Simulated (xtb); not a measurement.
# triplet Si2H6O at 3 levels

Wanted: a comparison of 3 runs (GFN2-xTB, GFN0-xTB, GFN1-xTB) of triplet Si2H6O. 

Program for the calculation: xtb 6.7.1.

6 further runs of the same task are left out: 6 set aside as unsound or not needed.

### Step 1. The structure to begin with

Si2H6O has 9 atoms, charge 0, and is taken as a triplet. As SMILES of the parent species, `[SiH3]O[SiH3]`. The coordinates come from a PBE0-D4/def2-TZVP relaxation. That shape belongs to the parent species and isn't relaxed for this state.

Bond lengths: Si1–O2 1.634 Å, O2–Si3 1.634 Å, Si1–H4 1.487 Å, Si1–H5 1.483 Å, Si1–H6 1.487 Å, Si3–H7 1.483 Å, Si3–H8 1.486 Å, Si3–H9 1.487 Å. Some angles: Si1–O2–Si3 147.2°, O2–Si1–H4 110.2°, O2–Si1–H5 108.3°, O2–Si1–H6 110.2°, O2–Si3–H7 108.3°, O2–Si3–H8 110.2°, O2–Si3–H9 110.2°, H4–Si1–H5 109.6°, H4–Si1–H6 109.0°, H5–Si1–H6 109.6°.

### Step 2. Energy and gradient at GFN2-xTB (run 1)

Contents of coord:

```
$coord
     -1.342253569060      1.989239102349     -1.737640966116  si
      0.804172952334      0.171946180080     -0.463700996461  o
      1.465614890476     -1.963066395522      1.666266010389  si
     -3.377450810760      0.428174145318     -2.883079559297  h
     -0.114592992197      3.538360990272     -3.723176205260  h
     -2.468303572202      3.671284325878      0.210383209455  h
      4.203261127221     -2.538147849769      1.511799796962  h
     -0.017593350220     -4.300260769198      1.188221992642  h
      0.847145324408     -0.997529729406      4.230926717686  h
$end
```

The run is started by

```
$ xtb coord --grad --gfn2 --uhf 2 > coord.out
```

Output:

```text
* xtb version 6.7.1
[...]
          :  # basis functions                  30          :
[...]
          :  # electrons                        20          :
[...]
          :  Hamiltonian                  GFN2-xTB          :
[...]
          :  net charge                          0          :
          :  unpaired electrons                  2          :
[...]
   *** convergence criteria satisfied after 14 iterations ***
[...]
         ::                     SUMMARY                     ::
         :::::::::::::::::::::::::::::::::::::::::::::::::::::
         :: total energy             -10.473790573612 Eh    ::
         :: gradient norm              0.062757338204 Eh/a0 ::
         :: HOMO-LUMO gap              0.552919648543 eV    ::
         ::.................................................::
         :: SCC energy               -10.545073330042 Eh    ::
         :: -> isotropic ES            0.030849997442 Eh    ::
         :: -> anisotropic ES          0.003731609288 Eh    ::
         :: -> anisotropic XC          0.005624216904 Eh    ::
         :: -> dispersion             -0.004514052606 Eh    ::
         :: repulsion energy           0.071282756430 Eh    ::
         :: add. restraining           0.000000000000 Eh    ::
         :: total charge               0.000000000000 e     ::
         :::::::::::::::::::::::::::::::::::::::::::::::::::::
[...]
        11        1.0000           -0.1794151              -4.8821 (HOMO)
        12        0.0000           -0.1590957              -4.3292 (LUMO)
[...]
     #   Z          covCN         q      C6AA      α(0)
     1  14 si       3.586     0.383   101.255    19.340
     2   8 o        1.539    -0.398    20.889     6.166
     3  14 si       3.586     0.383   101.255    19.340
     4   1 h        0.911    -0.063     4.432     3.293
     5   1 h        0.913    -0.056     4.253     3.226
     6   1 h        0.911    -0.065     4.485     3.313
     7   1 h        0.913    -0.056     4.253     3.226
     8   1 h        0.911    -0.063     4.432     3.293
     9   1 h        0.911    -0.065     4.485     3.313
[...]
     #   Z sym  total        # sym  WBO       # sym  WBO       # sym  WBO
 ---------------------------------------------------------------------------
     1  14 si   3.836 --     2 o    1.066     5 h    0.767     6 h    0.760
                             4 h    0.757     3 si   0.431
     2   8 o    2.319 --     3 si   1.066     1 si   1.066
     3  14 si   3.836 --     2 o    1.066     7 h    0.767     9 h    0.760
                             8 h    0.757     1 si   0.431
     4   1 h    0.877 --     1 si   0.757
     5   1 h    0.892 --     1 si   0.767
     6   1 h    0.877 --     1 si   0.760
     7   1 h    0.892 --     3 si   0.767
     8   1 h    0.877 --     3 si   0.757
     9   1 h    0.877 --     3 si   0.760
 ---------------------------------------------------------------------------
[...]
molecular dipole:
                 x           y           z       tot (Debye)
 q only:       -0.183      -0.044       0.100
   full:       -0.143      -0.036       0.076       0.422
molecular quadrupole (traceless):
[...]
          | TOTAL ENERGY              -10.473790573612 Eh   |
          | GRADIENT NORM               0.062757338204 Eh/α |
          | HOMO-LUMO GAP               0.552919648543 eV   |
           -------------------------------------------------
[...]
```

Standard error:

```text
normal termination of xtb
```

Wall time 0.064 s (1 thread of AMD EPYC 7R43 (Zen 3), shared host).

### Step 3. Energy and forces at GFN0-xTB (run 2)

Contents of .CHRG:

```
0
```

Contents of .UHF:

```
2
```

Contents of struc.xyz:

```xyz
9
start
Si    -0.71029000     1.05266000    -0.91952000
O      0.42555000     0.09099000    -0.24538000
Si     0.77557000    -1.03881000     0.88175000
H     -1.78727000     0.22658000    -1.52566000
H     -0.06064000     1.87242000    -1.97022000
H     -1.30617000     1.94276000     0.11133000
H      2.22427000    -1.34313000     0.80001000
H     -0.00931000    -2.27560000     0.62878000
H      0.44829000    -0.52787000     2.23891000
```

The run is started by

```
$ xtb --json --gfn 0 --grad --parallel 1 -- struc.xyz > run.log
```

Output (excerpt; [...] marks lines left out):

```text
* xtb version 6.7.1
[...]
          :  # basis functions                  36          :
[...]
          :  # electrons                        20          :
[...]
 Zeroth order Hamiltonian       ...        0 min,  0.000 sec ( 12.358%)
[...]
         ::                     SUMMARY                     ::
         :::::::::::::::::::::::::::::::::::::::::::::::::::::
         :: total energy             -10.119916928735 Eh    ::
         :: gradient norm              0.058501889943 Eh/a0 ::
         :: HOMO-LUMO gap              0.152671157267 eV    ::
         ::.................................................::
         :: H0 energy                -10.079521945331 Eh    ::
         :: repulsion energy           0.081051410889 Eh    ::
         :: electrostat energy        -0.119590810979 Eh    ::
         :: -> Gsolv                   0.000000000000 Eh    ::
         ::    -> Gsasa                0.000000000000 Eh    ::
         ::    -> Gshift               0.000000000000 Eh    ::
         :: dispersion energy         -0.001855583314 Eh    ::
         :: short-range corr.          0.000000000000 Eh    ::
         :: add. restraining           0.000000000000 Eh    ::
         :: total charge               0.000000000000 e     ::
         :::::::::::::::::::::::::::::::::::::::::::::::::::::
[...]
        11        0.9504           -0.2349020              -6.3920 (HOMO)
        12        0.0496           -0.2292914              -6.2393 (LUMO)
[...]
          | TOTAL ENERGY              -10.119916928735 Eh   |
          | GRADIENT NORM               0.058501889943 Eh/α |
          | HOMO-LUMO GAP               0.152671157267 eV   |
           -------------------------------------------------
[...]
```

Standard error:

```text
normal termination of xtb
```

Wall time 0.072 s (1 thread of AMD EPYC 7R43 (Zen 3), shared host).

### Step 4. Energy and forces at GFN1-xTB (run 3)

Contents of geom.xyz:

```xyz
9
start
Si    -0.71029000     1.05266000    -0.91952000
O      0.42555000     0.09099000    -0.24538000
Si     0.77557000    -1.03881000     0.88175000
H     -1.78727000     0.22658000    -1.52566000
H     -0.06064000     1.87242000    -1.97022000
H     -1.30617000     1.94276000     0.11133000
H      2.22427000    -1.34313000     0.80001000
H     -0.00931000    -2.27560000     0.62878000
H      0.44829000    -0.52787000     2.23891000
```

The run is started by

```
$ xtb geom.xyz --grad --json -c 0 --uhf 2 --gfn 1 > xtb.out 2> xtb.err
```

Output:

```text
* xtb version 6.7.1
[...]
          :  # basis functions                  36          :
[...]
          :  # electrons                        20          :
[...]
          :  Hamiltonian                  GFN1-xTB          :
[...]
          :  net charge                          0          :
          :  unpaired electrons                  2          :
[...]
   *** convergence criteria satisfied after 15 iterations ***
[...]
         ::                     SUMMARY                     ::
         :::::::::::::::::::::::::::::::::::::::::::::::::::::
         :: total energy             -11.549015594484 Eh    ::
         :: gradient norm              0.071855022122 Eh/a0 ::
         :: HOMO-LUMO gap              0.496758229619 eV    ::
         ::.................................................::
         :: SCC energy               -11.623253425630 Eh    ::
         :: -> electrostatic           0.023225980356 Eh    ::
         :: repulsion energy           0.076684375647 Eh    ::
         :: dispersion energy         -0.002446544501 Eh    ::
         :: halogen bond corr.         0.000000000000 Eh    ::
         :: add. restraining           0.000000000000 Eh    ::
         :: total charge               0.000000000000 e     ::
         :::::::::::::::::::::::::::::::::::::::::::::::::::::
[...]
        11        0.9999           -0.1781913              -4.8488 (HOMO)
        12        0.0001           -0.1599357              -4.3521 (LUMO)
[...]
     #   Z sym  total        # sym  WBO       # sym  WBO       # sym  WBO
 ---------------------------------------------------------------------------
     1  14 Si   4.254 --     2 O    1.238     6 H    0.816     4 H    0.814
                             5 H    0.801     3 Si   0.517
     2   8 O    2.526 --     3 Si   1.238     1 Si   1.238
     3  14 Si   4.254 --     2 O    1.238     9 H    0.816     8 H    0.814
                             7 H    0.801     1 Si   0.517
     4   1 H    0.890 --     1 Si   0.814
     5   1 H    0.895 --     1 Si   0.801
     6   1 H    0.890 --     1 Si   0.816
     7   1 H    0.895 --     3 Si   0.801
     8   1 H    0.890 --     3 Si   0.814
     9   1 H    0.890 --     3 Si   0.816
 ---------------------------------------------------------------------------
[...]
          | TOTAL ENERGY              -11.549015594484 Eh   |
          | GRADIENT NORM               0.071855022122 Eh/α |
          | HOMO-LUMO GAP               0.496758229619 eV   |
           -------------------------------------------------
[...]
```

Standard error:

```text
normal termination of xtb
```

Wall time 0.06 s (1 thread of AMD EPYC 7R43 (Zen 3), shared host).

### Step 5. Overview of the runs

```csv
run,level,energy (Eh),dipole moment (D),HOMO energy (eV),LUMO energy (eV),wall time
1,GFN2-xTB,-10.473791,0.42,-4.88,-4.33,0.064 s
2,GFN0-xTB,-10.119917,1.23,-6.39,-6.24,0.072 s
3,GFN1-xTB,-11.549016,0.31,-4.85,-4.35,0.06 s
```

### Step 6. Results

```
                          quantity         value
               run 3: total energy  -11.54902 Eh
              run 3: dipole moment        0.31 D
run 3: HOMO energy (partly filled)      -4.85 eV
                run 3: LUMO energy      -4.35 eV
          run 3: dispersion energy  -6.42 kJ/mol
   run 3: largest force on an atom    2.457 eV/Å
```

The dipole moment (its size) runs from 0.31 D (GFN1-xTB) to 1.23 D (GFN0-xTB). The two dipoles point in opposite directions. Force-field and semi-empirical energies have zeros of their own, so their totals don't compare. All runs together took 0.2 s, the longest 0.072 s.
